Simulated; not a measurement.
in.yaml

```yaml
crystal:
  periodic: [false, false, false]
  atoms:
    - {symbol: Ga, position_ang: [0.000000, -0.483232, 1.643709]}
    - {symbol: As, position_ang: [0.000000, -0.521737, -0.911101]}
    - {symbol: H, position_ang: [0.000000, 1.004969, -0.732608]}
basis:
  gaussian: {orbitals: cc-pVTZ}
magnetization: {spin_polarized: true, initial_magnetization: 1}
correlation: {method: ccsdt_q, electrons: outside_noble_gas}
```

```sh
$ dft run in.yaml --threads 2 --pin off --events-out ev --progress --plain --max-ram 23808MiB --backend cuda --devices 0, --max-vram 18GiB
```

Log:

```
1167 factors; integrals over basis functions are off by at most 2.5e-7 eV
mean field evaluation 1: about -113145.8841 eV, gradient 1.1e1 eV
mean field evaluation 2: about -113145.8877 eV, gradient 1.1e1 eV
mean field evaluation 4: about -113147.3090 eV, gradient 1.9e0 eV
mean field evaluation 8: about -113147.3800 eV, gradient 2.3e-2 eV
mean field evaluation 16: about -113147.5997 eV, gradient 1.4e0 eV
mean field evaluation 32: about -113145.8836 eV, gradient 1.1e1 eV
mean field evaluation 64: about -113145.6022 eV, gradient 5.5e0 eV
mean field evaluation 96: about -113146.6265 eV, gradient 1.2e0 eV
mean field evaluation 128: about -113147.0126 eV, gradient 4.0e0 eV
mean field evaluation 160: about -113147.4584 eV, gradient 1.4e0 eV
...
cycle  12  -5.55966746 eV  change   -5.4e-5 eV  update   4.3e-5
cycle  13  -5.55972110 eV  change   -5.4e-5 eV  update   2.5e-5
cycle  14  -5.55975073 eV  change   -3.0e-5 eV  update   1.3e-5
cycle  15  -5.55974347 eV  change    7.3e-6 eV  update   8.8e-6
cycle  16  -5.55973339 eV  change    1.0e-5 eV  update   6.2e-6
cycle  17  -5.55973379 eV  change   -4.0e-7 eV  update   3.9e-6
cycle  18  -5.55973407 eV  change   -2.8e-7 eV  update   2.5e-6
cycle  19  -5.55973521 eV  change   -1.1e-6 eV  update   1.6e-6
cycle  20  -5.55973667 eV  change   -1.5e-6 eV  update   1.2e-6
cycle  21  -5.55973631 eV  change    3.6e-7 eV  update   7.3e-7
perturbative correction -0.01179636 eV, -0.0004335083 hartree
Total energy: -113153.41397314 eV, -4158.3112653741 hartree
```

Ran on 2 threads of AMD EPYC 7R13 with a shared H100 80 GB, shared host: 29 s wall, 0.87 GiB peak host memory.
